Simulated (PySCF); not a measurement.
**The first ionisation energy along the noble gases**

Calculated with PySCF 2.14 from differences of total energies of unrestricted determinants, without spin-orbit coupling. Values in eV. The last column holds reference values (NIST; (s) semi-empirical, (t) theoretical, else measured). Unmarked ones compare directly (S terms, centres of terms, or small fine structure); those marked * lie between the lowest fine-structure levels and include a spin-orbit shift.

```
                                                                                   element                 configurations     UHF     PBE    PBE0  r2SCAN  MP2 (valence)  SCS-MP2 (valence)  reference
  Ne (aug-cc-pCVTZ-DK with one added diffuse shell each of s, p, d, f type, spin-free X2C)            [Ne] → [He] 2s2 2p5  19.665  21.661  21.452  21.493         21.652             21.504     21.597
  Ar (aug-cc-pCVTZ-DK with one added diffuse shell each of s, p, d, f type, spin-free X2C)            [Ar] → [Ne] 3s2 3p5  14.537  15.694  15.702  15.750         15.728             15.624     15.819
Xe (aug-cc-pwCVTZ-DK3 with one added diffuse shell each of s, p, d, f type, spin-free X2C)       [Xe] → [Kr] 4d10 5s2 5p5  11.448  12.328  12.389  12.413         12.299             12.231     12.565
   Rn (aug-cc-pwCVTZ-DK3 with one added diffuse shell each of s, d, f type, spin-free X2C)  [Rn] → [Xe] 4f14 5d10 6s2 6p5  10.747  11.606  11.661  11.655         11.534             11.479   10.748 *
```

Q: Which of these methods has the smallest mean absolute error against the measured values here?

A: r2SCAN, with 0.108 eV.

```csv
method,elements,mean error (eV),mean absolute error (eV),largest error (eV)
UHF,3,-1.444,1.444,-1.932
PBE,3,-0.099,0.142,-0.237
PBE0,3,-0.146,0.146,-0.176
r2SCAN,3,-0.108,0.108,-0.152
MP2 (valence),3,-0.101,0.138,-0.267
SCS-MP2 (valence),3,-0.208,0.208,-0.334
```

Errors include the incompleteness of the basis and the frozen core.

"Valence" correlates the outer s and p shells and, in groups 3 to 12 and the f block, the outer d or f shell, open or full, or the next shell where the ion has no valence electron left; the wider scheme adds the next inner shell.
